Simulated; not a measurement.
**Molecular dynamics of CH$_{5}$B**

Input:

```yaml
crystal:
  periodic: [false, false, false]
  atoms:
    - { symbol: B, position_ang: [-0.018015, 0.0177, -0.013687] }
    - { symbol: H, position_ang: [0.004966, 0.241931, 1.166508] }
    - { symbol: H, position_ang: [1.010576, -0.30097, -0.546615] }
    - { symbol: C, position_ang: [-1.354627, 0.056198, -0.806109] }
    - { symbol: H, position_ang: [-1.760698, -0.963469, -0.684523] }
    - { symbol: H, position_ang: [-2.108724, 0.731691, -0.394912] }
    - { symbol: H, position_ang: [-1.248079, 0.216917, -1.881362] }
basis:
  gaussian: { orbitals: def2-SVP }
hamiltonian:
  xc: { name: BHLYP }
  dispersion: d4
md:
  timestep: 0.25
  n_steps: 250
  ensemble: nve
  temperature: 300.0
  initial_velocities: maxwell_boltzmann
  seed: 470001
```

Launched with:

```bash
$ dft run input.yaml --threads 1 --pin off --max-ram 2048MiB --backend cpu --events-out ev --progress --plain --runs-dir out
```

It starts from a relaxed structure.

Output, in part (one step line in 3, the closing report, with atoms numbered from 0):

```
md step     0: t =     0.00 fs  T =   300.0 K  F+E_penalty+E_count = -1791.88794276 eV  E_kin = 0.193890 eV  conserved = -1791.69405276 eV  (21 SCF iters)
md step     3: t =     0.75 fs  T =   268.8 K  F+E_penalty+E_count = -1791.86773152 eV  E_kin = 0.173755 eV  conserved = -1791.69397611 eV  (23 SCF iters)
md step     6: t =     1.50 fs  T =   195.9 K  F+E_penalty+E_count = -1791.82029681 eV  E_kin = 0.126580 eV  conserved = -1791.69371697 eV  (21 SCF iters)
md step     9: t =     2.25 fs  T =   135.1 K  F+E_penalty+E_count = -1791.78082753 eV  E_kin = 0.087329 eV  conserved = -1791.69349867 eV  (20 SCF iters)
md step    12: t =     3.00 fs  T =   130.7 K  F+E_penalty+E_count = -1791.77800021 eV  E_kin = 0.084455 eV  conserved = -1791.69354530 eV  (20 SCF iters)
md step    15: t =     3.75 fs  T =   173.6 K  F+E_penalty+E_count = -1791.80596570 eV  E_kin = 0.112177 eV  conserved = -1791.69378893 eV  (20 SCF iters)
md step    18: t =     4.50 fs  T =   214.4 K  F+E_penalty+E_count = -1791.83255967 eV  E_kin = 0.138586 eV  conserved = -1791.69397338 eV  (22 SCF iters)
md step    21: t =     5.25 fs  T =   213.3 K  F+E_penalty+E_count = -1791.83181737 eV  E_kin = 0.137851 eV  conserved = -1791.69396619 eV  (22 SCF iters)
md step    24: t =     6.00 fs  T =   168.7 K  F+E_penalty+E_count = -1791.80282062 eV  E_kin = 0.109001 eV  conserved = -1791.69381934 eV  (21 SCF iters)
md step    27: t =     6.75 fs  T =   109.5 K  F+E_penalty+E_count = -1791.76444679 eV  E_kin = 0.070799 eV  conserved = -1791.69364729 eV  (20 SCF iters)
md step    30: t =     7.50 fs  T =    72.0 K  F+E_penalty+E_count = -1791.74004589 eV  E_kin = 0.046503 eV  conserved = -1791.69354246 eV  (20 SCF iters)
md step    33: t =     8.25 fs  T =    78.2 K  F+E_penalty+E_count = -1791.74408329 eV  E_kin = 0.050529 eV  conserved = -1791.69355412 eV  (20 SCF iters)
md step    36: t =     9.00 fs  T =   125.6 K  F+E_penalty+E_count = -1791.77488586 eV  E_kin = 0.081204 eV  conserved = -1791.69368182 eV  (20 SCF iters)
md step    39: t =     9.75 fs  T =   187.3 K  F+E_penalty+E_count = -1791.81489259 eV  E_kin = 0.121026 eV  conserved = -1791.69386704 eV  (22 SCF iters)
md step    42: t =    10.50 fs  T =   224.9 K  F+E_penalty+E_count = -1791.83936360 eV  E_kin = 0.145368 eV  conserved = -1791.69399562 eV  (22 SCF iters)
md step    45: t =    11.25 fs  T =   214.2 K  F+E_penalty+E_count = -1791.83237396 eV  E_kin = 0.138426 eV  conserved = -1791.69394761 eV  (21 SCF iters)
md step    48: t =    12.00 fs  T =   167.7 K  F+E_penalty+E_count = -1791.80209266 eV  E_kin = 0.108368 eV  conserved = -1791.69372482 eV  (21 SCF iters)
md step    51: t =    12.75 fs  T =   131.8 K  F+E_penalty+E_count = -1791.77873652 eV  E_kin = 0.085204 eV  conserved = -1791.69353229 eV  (20 SCF iters)
md step    54: t =    13.50 fs  T =   145.2 K  F+E_penalty+E_count = -1791.78743484 eV  E_kin = 0.093852 eV  conserved = -1791.69358292 eV  (20 SCF iters)
md step    57: t =    14.25 fs  T =   197.9 K  F+E_penalty+E_count = -1791.82170785 eV  E_kin = 0.127894 eV  conserved = -1791.69381376 eV  (20 SCF iters)
md step    60: t =    15.00 fs  T =   243.1 K  F+E_penalty+E_count = -1791.85107324 eV  E_kin = 0.157090 eV  conserved = -1791.69398306 eV  (21 SCF iters)
md step    63: t =    15.75 fs  T =   244.1 K  F+E_penalty+E_count = -1791.85170006 eV  E_kin = 0.157733 eV  conserved = -1791.69396717 eV  (21 SCF iters)
md step    66: t =    16.50 fs  T =   201.4 K  F+E_penalty+E_count = -1791.82396197 eV  E_kin = 0.130142 eV  conserved = -1791.69381985 eV  (21 SCF iters)
md step    69: t =    17.25 fs  T =   144.2 K  F+E_penalty+E_count = -1791.78683955 eV  E_kin = 0.093184 eV  conserved = -1791.69365506 eV  (20 SCF iters)
md step    72: t =    18.00 fs  T =   107.0 K  F+E_penalty+E_count = -1791.76269041 eV  E_kin = 0.069129 eV  conserved = -1791.69356175 eV  (20 SCF iters)
md step    75: t =    18.75 fs  T =   109.6 K  F+E_penalty+E_count = -1791.76443341 eV  E_kin = 0.070852 eV  conserved = -1791.69358135 eV  (20 SCF iters)
md step    78: t =    19.50 fs  T =   148.0 K  F+E_penalty+E_count = -1791.78936485 eV  E_kin = 0.095659 eV  conserved = -1791.69370565 eV  (20 SCF iters)
md step    81: t =    20.25 fs  T =   195.8 K  F+E_penalty+E_count = -1791.82039949 eV  E_kin = 0.126523 eV  conserved = -1791.69387620 eV  (21 SCF iters)
md step    84: t =    21.00 fs  T =   217.8 K  F+E_penalty+E_count = -1791.83472399 eV  E_kin = 0.140735 eV  conserved = -1791.69398909 eV  (21 SCF iters)
md step    87: t =    21.75 fs  T =   192.7 K  F+E_penalty+E_count = -1791.81846504 eV  E_kin = 0.124530 eV  conserved = -1791.69393491 eV  (21 SCF iters)
md step    90: t =    22.50 fs  T =   134.6 K  F+E_penalty+E_count = -1791.78073093 eV  E_kin = 0.087021 eV  conserved = -1791.69371034 eV  (21 SCF iters)
md step    93: t =    23.25 fs  T =    90.9 K  F+E_penalty+E_count = -1791.75223390 eV  E_kin = 0.058728 eV  conserved = -1791.69350635 eV  (20 SCF iters)
md step    96: t =    24.00 fs  T =   102.3 K  F+E_penalty+E_count = -1791.75968578 eV  E_kin = 0.066142 eV  conserved = -1791.69354392 eV  (20 SCF iters)
md step    99: t =    24.75 fs  T =   161.5 K  F+E_penalty+E_count = -1791.79813464 eV  E_kin = 0.104349 eV  conserved = -1791.69378593 eV  (21 SCF iters)
md step   102: t =    25.50 fs  T =   219.0 K  F+E_penalty+E_count = -1791.83552957 eV  E_kin = 0.141540 eV  conserved = -1791.69398962 eV  (21 SCF iters)
md step   105: t =    26.25 fs  T =   231.4 K  F+E_penalty+E_count = -1791.84355506 eV  E_kin = 0.149554 eV  conserved = -1791.69400072 eV  (21 SCF iters)
md step   108: t =    27.00 fs  T =   193.6 K  F+E_penalty+E_count = -1791.81899668 eV  E_kin = 0.125145 eV  conserved = -1791.69385156 eV  (21 SCF iters)
md step   111: t =    27.75 fs  T =   135.1 K  F+E_penalty+E_count = -1791.78098628 eV  E_kin = 0.087324 eV  conserved = -1791.69366186 eV  (20 SCF iters)
md step   114: t =    28.50 fs  T =    95.3 K  F+E_penalty+E_count = -1791.75515047 eV  E_kin = 0.061609 eV  conserved = -1791.69354145 eV  (20 SCF iters)
md step   117: t =    29.25 fs  T =    99.8 K  F+E_penalty+E_count = -1791.75805607 eV  E_kin = 0.064507 eV  conserved = -1791.69354935 eV  (20 SCF iters)
md step   120: t =    30.00 fs  T =   146.9 K  F+E_penalty+E_count = -1791.78861012 eV  E_kin = 0.094928 eV  conserved = -1791.69368223 eV  (20 SCF iters)
md step   123: t =    30.75 fs  T =   208.4 K  F+E_penalty+E_count = -1791.82855273 eV  E_kin = 0.134677 eV  conserved = -1791.69387549 eV  (22 SCF iters)
md step   126: t =    31.50 fs  T =   244.3 K  F+E_penalty+E_count = -1791.85191455 eV  E_kin = 0.157901 eV  conserved = -1791.69401381 eV  (21 SCF iters)
md step   129: t =    32.25 fs  T =   227.9 K  F+E_penalty+E_count = -1791.84128127 eV  E_kin = 0.147305 eV  conserved = -1791.69397633 eV  (21 SCF iters)
md step   132: t =    33.00 fs  T =   169.7 K  F+E_penalty+E_count = -1791.80343087 eV  E_kin = 0.109678 eV  conserved = -1791.69375317 eV  (21 SCF iters)
md step   135: t =    33.75 fs  T =   116.6 K  F+E_penalty+E_count = -1791.76891683 eV  E_kin = 0.075384 eV  conserved = -1791.69353321 eV  (20 SCF iters)
md step   138: t =    34.50 fs  T =   113.3 K  F+E_penalty+E_count = -1791.76677645 eV  E_kin = 0.073237 eV  conserved = -1791.69353908 eV  (20 SCF iters)
md step   141: t =    35.25 fs  T =   158.9 K  F+E_penalty+E_count = -1791.79644280 eV  E_kin = 0.102694 eV  conserved = -1791.69374929 eV  (21 SCF iters)
md step   144: t =    36.00 fs  T =   210.7 K  F+E_penalty+E_count = -1791.83010436 eV  E_kin = 0.136159 eV  conserved = -1791.69394496 eV  (21 SCF iters)
md step   147: t =    36.75 fs  T =   226.7 K  F+E_penalty+E_count = -1791.84048359 eV  E_kin = 0.146507 eV  conserved = -1791.69397670 eV  (22 SCF iters)
md step   150: t =    37.50 fs  T =   197.5 K  F+E_penalty+E_count = -1791.82150777 eV  E_kin = 0.127647 eV  conserved = -1791.69386044 eV  (23 SCF iters)
md step   153: t =    38.25 fs  T =   145.4 K  F+E_penalty+E_count = -1791.78764034 eV  E_kin = 0.093943 eV  conserved = -1791.69369778 eV  (21 SCF iters)
md step   156: t =    39.00 fs  T =   103.7 K  F+E_penalty+E_count = -1791.76060175 eV  E_kin = 0.067015 eV  conserved = -1791.69358630 eV  (20 SCF iters)
md step   159: t =    39.75 fs  T =    96.1 K  F+E_penalty+E_count = -1791.75569456 eV  E_kin = 0.062117 eV  conserved = -1791.69357711 eV  (20 SCF iters)
md step   162: t =    40.50 fs  T =   124.7 K  F+E_penalty+E_count = -1791.77428232 eV  E_kin = 0.080613 eV  conserved = -1791.69366891 eV  (20 SCF iters)
md step   165: t =    41.25 fs  T =   170.2 K  F+E_penalty+E_count = -1791.80383865 eV  E_kin = 0.110023 eV  conserved = -1791.69381551 eV  (21 SCF iters)
md step   168: t =    42.00 fs  T =   202.4 K  F+E_penalty+E_count = -1791.82474084 eV  E_kin = 0.130810 eV  conserved = -1791.69393120 eV  (21 SCF iters)
md step   171: t =    42.75 fs  T =   198.9 K  F+E_penalty+E_count = -1791.82246826 eV  E_kin = 0.128550 eV  conserved = -1791.69391816 eV  (21 SCF iters)
md step   174: t =    43.50 fs  T =   164.8 K  F+E_penalty+E_count = -1791.80028280 eV  E_kin = 0.106524 eV  conserved = -1791.69375851 eV  (21 SCF iters)
md step   177: t =    44.25 fs  T =   134.0 K  F+E_penalty+E_count = -1791.78018162 eV  E_kin = 0.086589 eV  conserved = -1791.69359259 eV  (20 SCF iters)
md step   180: t =    45.00 fs  T =   139.9 K  F+E_penalty+E_count = -1791.78404176 eV  E_kin = 0.090445 eV  conserved = -1791.69359640 eV  (20 SCF iters)
md step   183: t =    45.75 fs  T =   182.1 K  F+E_penalty+E_count = -1791.81142497 eV  E_kin = 0.117663 eV  conserved = -1791.69376182 eV  (21 SCF iters)
md step   186: t =    46.50 fs  T =   226.6 K  F+E_penalty+E_count = -1791.84040239 eV  E_kin = 0.146481 eV  conserved = -1791.69392134 eV  (21 SCF iters)
md step   189: t =    47.25 fs  T =   239.8 K  F+E_penalty+E_count = -1791.84893343 eV  E_kin = 0.154985 eV  conserved = -1791.69394832 eV  (21 SCF iters)
md step   192: t =    48.00 fs  T =   214.1 K  F+E_penalty+E_count = -1791.83221454 eV  E_kin = 0.138368 eV  conserved = -1791.69384651 eV  (21 SCF iters)
md step   195: t =    48.75 fs  T =   169.3 K  F+E_penalty+E_count = -1791.80311432 eV  E_kin = 0.109410 eV  conserved = -1791.69370387 eV  (21 SCF iters)
md step   198: t =    49.50 fs  T =   134.7 K  F+E_penalty+E_count = -1791.78067746 eV  E_kin = 0.087065 eV  conserved = -1791.69361228 eV  (20 SCF iters)
md step   201: t =    50.25 fs  T =   129.7 K  F+E_penalty+E_count = -1791.77744874 eV  E_kin = 0.083833 eV  conserved = -1791.69361554 eV  (20 SCF iters)
md step   204: t =    51.00 fs  T =   153.7 K  F+E_penalty+E_count = -1791.79306580 eV  E_kin = 0.099362 eV  conserved = -1791.69370338 eV  (20 SCF iters)
md step   207: t =    51.75 fs  T =   188.2 K  F+E_penalty+E_count = -1791.81549127 eV  E_kin = 0.121662 eV  conserved = -1791.69382924 eV  (21 SCF iters)
md step   210: t =    52.50 fs  T =   207.2 K  F+E_penalty+E_count = -1791.82781321 eV  E_kin = 0.133893 eV  conserved = -1791.69392022 eV  (21 SCF iters)
md step   213: t =    53.25 fs  T =   193.1 K  F+E_penalty+E_count = -1791.81870794 eV  E_kin = 0.124811 eV  conserved = -1791.69389709 eV  (21 SCF iters)
md step   216: t =    54.00 fs  T =   153.1 K  F+E_penalty+E_count = -1791.79270142 eV  E_kin = 0.098952 eV  conserved = -1791.69374987 eV  (21 SCF iters)
md step   219: t =    54.75 fs  T =   118.5 K  F+E_penalty+E_count = -1791.77021186 eV  E_kin = 0.076608 eV  conserved = -1791.69360350 eV  (20 SCF iters)
md step   222: t =    55.50 fs  T =   119.4 K  F+E_penalty+E_count = -1791.77075866 eV  E_kin = 0.077151 eV  conserved = -1791.69360805 eV  (20 SCF iters)
md step   225: t =    56.25 fs  T =   155.0 K  F+E_penalty+E_count = -1791.79396141 eV  E_kin = 0.100209 eV  conserved = -1791.69375286 eV  (20 SCF iters)
md step   228: t =    57.00 fs  T =   196.1 K  F+E_penalty+E_count = -1791.82061041 eV  E_kin = 0.126715 eV  conserved = -1791.69389566 eV  (21 SCF iters)
md step   231: t =    57.75 fs  T =   212.0 K  F+E_penalty+E_count = -1791.83092025 eV  E_kin = 0.136994 eV  conserved = -1791.69392618 eV  (21 SCF iters)
md step   234: t =    58.50 fs  T =   194.7 K  F+E_penalty+E_count = -1791.81969494 eV  E_kin = 0.125854 eV  conserved = -1791.69384047 eV  (21 SCF iters)
md step   237: t =    59.25 fs  T =   160.6 K  F+E_penalty+E_count = -1791.79750183 eV  E_kin = 0.103785 eV  conserved = -1791.69371644 eV  (20 SCF iters)
md step   240: t =    60.00 fs  T =   134.5 K  F+E_penalty+E_count = -1791.78057305 eV  E_kin = 0.086933 eV  conserved = -1791.69364022 eV  (20 SCF iters)
md step   243: t =    60.75 fs  T =   132.4 K  F+E_penalty+E_count = -1791.77918901 eV  E_kin = 0.085543 eV  conserved = -1791.69364584 eV  (20 SCF iters)
md step   246: t =    61.50 fs  T =   153.0 K  F+E_penalty+E_count = -1791.79262377 eV  E_kin = 0.098907 eV  conserved = -1791.69371654 eV  (20 SCF iters)
md step   249: t =    62.25 fs  T =   181.6 K  F+E_penalty+E_count = -1791.81116440 eV  E_kin = 0.117352 eV  conserved = -1791.69381218 eV  (20 SCF iters)
md step   250: t =    62.50 fs  T =   189.3 K  F+E_penalty+E_count = -1791.81620162 eV  E_kin = 0.122361 eV  conserved = -1791.69384046 eV  (22 SCF iters)
Total energy: -1791.81633860 eV, -65.8480359069 hartree
Atom 0 at    -0.032247     0.015412    -0.027322 Å, force     0.443582    -0.054056     0.453668 eV/Å
Atom 1 at     0.234006     0.892161     0.729114 Å, force     0.078042     0.264318     0.244041 eV/Å
Atom 2 at     0.805925    -0.811992    -0.219055 Å, force     0.125112    -0.138483    -0.134884 eV/Å
Atom 3 at    -1.359648     0.024298    -0.770561 Å, force    -0.573107     0.135984    -1.398223 eV/Å
Atom 4 at    -1.615629    -0.925038    -1.277325 Å, force     0.003465     0.408675     0.253062 eV/Å
Atom 5 at    -2.236886     0.427920    -0.231788 Å, force     0.441157     0.010050    -0.338440 eV/Å
Atom 6 at    -1.076919     0.747701    -1.619195 Å, force    -0.518251    -0.626488     0.920775 eV/Å
Dipole moment:    -0.118583     0.017673    -0.092168 e Å
```

The run went to its last step. The conserved energy stayed within 0.082 meV per atom of its start (net change 0.03 meV per atom), so the integration is sound. Over the second half the temperature averaged 0.56 of the 300 K drawn at the start: a run that starts near a minimum puts about half its kinetic energy into the potential. A run of 0.062 ps of so small a system gives no equilibrium averages.

The same pairs are bonded in the first frame and the last. Pairs count as bonded within 1.25 times the sum of covalent radii (0.12 Å more for H–H).

Last frame:

```xyz
7
Properties=species:S:1:pos:R:3
B -0.032 0.015 -0.027
H 0.234 0.892 0.729
H 0.806 -0.812 -0.219
C -1.360 0.024 -0.771
H -1.616 -0.925 -1.277
H -2.237 0.428 -0.232
H -1.077 0.748 -1.619
```

The run took 3.7 min on 1 thread of Arm Neoverse V2, with other jobs on the host, peak memory 0.09 GiB.
